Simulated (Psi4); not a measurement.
C3H2N, charge -1, quintet (typed; the unrestricted solution is spin-contaminated), at a GFN2-xTB geometry of the parent state (a higher spin typed on purpose: for a closed-shell molecule this is an excited state) (a gas-phase anion, which may not be bound at this level).

The Psi4 input:
```
memory 2 GB

molecule {
-1 5
C    -0.12059477   -1.69585943    0.00866156
C     0.47895936   -0.51486817    0.00668191
C    -0.03651961    0.73711114   -0.00446379
H    -1.21576023   -1.89347303    0.00117367
H     0.46167312   -2.62351069    0.01849443
N    -0.16814039    1.90838321   -0.01213517
}

set {
  basis 6-31g
  reference uhf
}

energy('mp2')
print_variables()
```

Task: What does this run give for the SCF-reference <S^2>, nuclear repulsion energy?

Result: 
```json
{
  "SCF-reference <S^2>": "6.137",
  "nuclear_repulsion_energy": "82.9467 Eh"
}
```

A gas-phase anion may not be bound at this level; its <S^2> then depends on the basis. The nuclear repulsion energy follows from the geometry alone.

The <S^2> belongs to the state on which the SCF converged, which isn't shown to be the lowest.
